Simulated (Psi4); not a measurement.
# PBE0/aug-cc-pVDZ (sweep point 8) run of C2N2 (bisisocyanide)

What is the vertical singlet–triplet gap of C2N2 (bisisocyanide) at PBE0/aug-cc-pVDZ (sweep point 8)? The job is set up through a Python script.

The results are computed with Psi4 1.11.

2 further runs of the same task are left out: 2 set aside as unsound or not needed.

**1. Starting point**

C2N2: 4 atoms, total charge 0, spin state singlet. As SMILES, `[C-]#[N+][N+]#[C-]`. The coordinates come from a GFN2-xTB relaxation.

Bond lengths: C1–N2 1.168 Å, N2–N3 1.267 Å, N3–C4 1.168 Å. Angles: C1–N2–N3 180.0°, N2–N3–C4 180.0°.

**2. The energy at PBE0/aug-cc-pVDZ (sweep point 8)**

Input file run.py:

```python
import psi4

psi4.set_memory('1600 MB')
psi4.set_num_threads(1)
psi4.core.set_output_file('psi4.out', False)

mol = psi4.geometry("""
0 1
C     -0.609790     1.674090     0.264450
N     -0.214360     0.588630     0.092920
N      0.214160    -0.588700    -0.093000
C      0.609980    -1.674030    -0.264370
units angstrom
symmetry c1
""")

psi4.set_options({
    'basis': 'aug-cc-pVDZ',
    'reference': 'rks',
    'puream': True,
    'scf_type': 'pk',
    'dft_radial_points': 99,
    'dft_spherical_points': 590,
})

e, wfn = psi4.energy('PBE0', molecule=mol, return_wfn=True)
print(f'total energy {e:.8f} hartree = {e * 27.211386:.5f} eV')
```

Run with:

```sh
$ python run.py
```

psi4.out:

```text
=> Loading Basis Set <=

    Name: AUG-CC-PVDZ
    Role: ORBITAL
    Keyword: BASIS

         ---------------------------------------------------------
                                   SCF
                              RKS Reference
                        1 Threads,   1525 MiB Core
         ---------------------------------------------------------

  ==> Geometry <==

    Molecular point group: c1
    Full point group: C1

    Geometry (in Angstrom), charge = 0, multiplicity = 1:

       Center              X                  Y                   Z               Mass
    ------------   -----------------  -----------------  -----------------  -----------------
         C           -0.609779989360     1.674095003547     0.264453081288    12.000000000000
         N           -0.214349989360     0.588635003547     0.092923081288    14.003074004430
         N            0.214170010640    -0.588694996453    -0.092996918712    14.003074004430
         C            0.609990010640    -1.674024996453    -0.264366918712    12.000000000000

  Running in c1 symmetry.

  Rotational constants: A = 11323235.50870  B =      0.18921  C =      0.18921 [cm^-1]
  Rotational constants: A = 339462060566.70856  B =   5672.23642  C =   5672.23633 [MHz]
  Nuclear repulsion =   82.079012321178936

  Charge       = 0
  Multiplicity = 1
  Electrons    = 26
  Nalpha       = 13
  Nbeta        = 13

  ==> Algorithm <==

  SCF Algorithm Type is PK.
  DIIS enabled.
  MOM disabled.
  Fractional occupation disabled.
  Guess Type is SAD.
  Energy threshold   = 1.00e-06
  Density threshold  = 1.00e-06
  Integral threshold = 1.00e-12

  ==> Primary Basis <==

  Basis Set: AUG-CC-PVDZ
    Blend: AUG-CC-PVDZ
    Number of shells: 36
    Number of basis functions: 92
    Number of Cartesian functions: 100
    Spherical Harmonics?: true
    Max angular momentum: 2

  ==> DFT Potential <==

   => LibXC <=

    Version 7.1.2

   => Composite Functional: PBE0 <=

    PBE0 Hyb-GGA Exchange-Correlation Functional

    Deriv               =              1
    GGA                 =           TRUE
    Meta                =          FALSE

    Exchange Hybrid     =           TRUE
    MP2 Hybrid          =          FALSE

   => Exchange Functionals <=

    0.7500   Perdew, Burke & Ernzerhof

   => Exact (HF) Exchange <=

    0.2500               HF

   => Correlation Functionals <=

    1.0000   Perdew, Burke & Ernzerhof

   => LibXC Density Thresholds  <==

    XC_HYB_GGA_XC_PBEH:  1.00E-15

   => Molecular Quadrature <=

    Radial Scheme          =       TREUTLER
    Pruning Scheme         =           NONE
    Nuclear Scheme         =       TREUTLER

    Blocking Scheme        =         OCTREE
    BS radius alpha        =              1
    Pruning alpha          =              1
    Radial Points          =             99
    Spherical Points       =            590
    Total Points           =         227932
    Total Blocks           =           1736
    Max Points             =            256
    Max Functions          =             92
    Weights Tolerance      =       1.00E-15

  ==> Integral Setup <==

  Using in-core PK algorithm.
   Calculation information:
      Number of atoms:                   4
      Number of AO shells:              36
      Number of primitives:            100
      Number of atomic orbitals:       100
      Number of basis functions:        92

      Integral cutoff                 1.00e-12
      Number of threads:                 1

  Performing in-core PK
  Using 18305562 doubles for integral storage.
  We computed 222028 shell quartets total.
  Whereas there are 222111 unique shell quartets.

  ==> DiskJK: Disk-Based J/K Matrices <==

    J tasked:                  Yes
    K tasked:                  Yes
    wK tasked:                  No
    Memory [MiB]:              554
    Schwarz Cutoff:          1E-12

  Cached 100.0% of DFT collocation blocks in 0.576 [GiB].

  Minimum eigenvalue in the overlap matrix is 6.3439358466E-06.
  Reciprocal condition number of the overlap matrix is 9.2825981963E-07.
    Using symmetric orthogonalization.

  ==> Pre-Iterations <==

  SCF Guess: Superposition of Atomic Densities via on-the-fly atomic UHF (no occupation information).

   -------------------------
    Irrep   Nso     Nmo
   -------------------------
     A         92      92
   -------------------------
    Total      92      92
   -------------------------

  ==> Iterations <==

                        Total Energy        Delta E     RMS |[F,P]|

   @RKS iter SAD:  -184.77031543664361   -1.84770e+02   0.00000e+00
   @RKS iter   1:  -185.25393235716808   -4.83617e-01   4.77088e-03 ADIIS/DIIS
   @RKS iter   2:  -185.30112692452147   -4.71946e-02   3.39348e-03 ADIIS/DIIS
   @RKS iter   3:  -185.32917259794431   -2.80457e-02   2.16086e-03 ADIIS/DIIS
   @RKS iter   4:  -185.34630256821350   -1.71300e-02   7.60031e-05 DIIS
   @RKS iter   5:  -185.34632722984884   -2.46616e-05   1.08292e-05 DIIS
   @RKS iter   6:  -185.34632769757218   -4.67723e-07   6.89008e-07 DIIS
  Energy and wave function converged.

  ==> Post-Iterations <==

   Electrons on quadrature grid:
      Ntotal   =   25.9999999993 ; deviation = -6.987e-10

    Orbital Energies [Eh]
    ---------------------

    Doubly Occupied:

       1A    -14.537969     2A    -14.537617     3A    -10.340486
       4A    -10.340434     5A     -1.159632     6A     -0.997508
       7A     -0.850820     8A     -0.547951     9A     -0.547951
      10A     -0.385151    11A     -0.385151    12A     -0.383704
      13A     -0.370113

    Virtual:

      14A     -0.071082    15A     -0.071082    16A      0.011791
      17A      0.041975    18A      0.041975    19A      0.049626
      20A      0.055528    21A      0.055528    22A      0.070291
      23A      0.100721    24A      0.113621    25A      0.113621
      26A      0.129176    27A      0.161829    28A      0.161829
      29A      0.183519    30A      0.239221    31A      0.239221
      32A      0.264191    33A      0.265173    34A      0.284957
      35A      0.284957    36A      0.307481    37A      0.339027
      38A      0.339027    39A      0.386318    40A      0.478362
      41A      0.478362    42A      0.498014    43A      0.498014
      44A      0.535120    45A      0.554891    46A      0.554891
      47A      0.588819    48A      0.588819    49A      0.593024
      50A      0.653740    51A      0.653740    52A      0.742974
      53A      0.754665    54A      0.809687    55A      0.812857
      56A      0.812857    57A      0.863248    58A      0.865604
      59A      0.865605    60A      1.001892    61A      1.158756
      62A      1.158757    63A      1.275895    64A      1.275895
      65A      1.307104    66A      1.380116    67A      1.380116
      68A      1.430400    69A      1.430400    70A      1.453525
      71A      1.453525    72A      1.685490    73A      1.773875
      74A      1.773877    75A      1.813573    76A      1.865401
      77A      1.865401    78A      1.923337    79A      2.044124
      80A      2.074215    81A      2.074215    82A      2.119834
      83A      2.119835    84A      2.239920    85A      2.324242
      86A      2.324242    87A      2.638987    88A      2.983626
      89A      2.983626    90A      3.150720    91A      3.377922
      92A      5.107099

    Final Occupation by Irrep:
              A
    DOCC [    13 ]
    NA   [    13 ]
    NB   [    13 ]

  @RKS Final Energy:  -185.34632769757218

   => Energetics <=

    Nuclear Repulsion Energy =             82.0790123211789364
    One-Electron Energy =                -410.9149750529580842
    Two-Electron Energy =                 161.9017873385888890
    DFT Exchange-Correlation Energy =     -18.4121523043819231
    Empirical Dispersion Energy =           0.0000000000000000
    VV10 Nonlocal Energy =                  0.0000000000000000
    Total Energy =                       -185.3463276975721783

Computation Completed

Properties will be evaluated at   0.000000,   0.000000,   0.000000 [a0]

Properties computed using the SCF density matrix

 Multipole Moments:

 ------------------------------------------------------------------------------------
     Multipole            Electronic (a.u.)      Nuclear  (a.u.)        Total (a.u.)
 ------------------------------------------------------------------------------------

 L = 1.  Multiply by 2.5417464519 to convert [e a0] to [Debye]
 Dipole X            :         -0.0000910            0.0000005           -0.0000905
 Dipole Y            :         -0.0000663            0.0000002           -0.0000661
 Dipole Z            :         -0.0000472            0.0000002           -0.0000470
 Magnitude           :                                                    0.0001215

 ------------------------------------------------------------------------------------

	total time  =          7 seconds =       0.12 minutes
```

The script printed:

```text
total energy -185.34632770 hartree = -5043.53047 eV
```

Run time: 7.5 s. Hardware: 1 thread of Intel Xeon Platinum 8488C (Sapphire Rapids), shared host; peak memory 0.96 GiB.

[end of part 1 of 2]
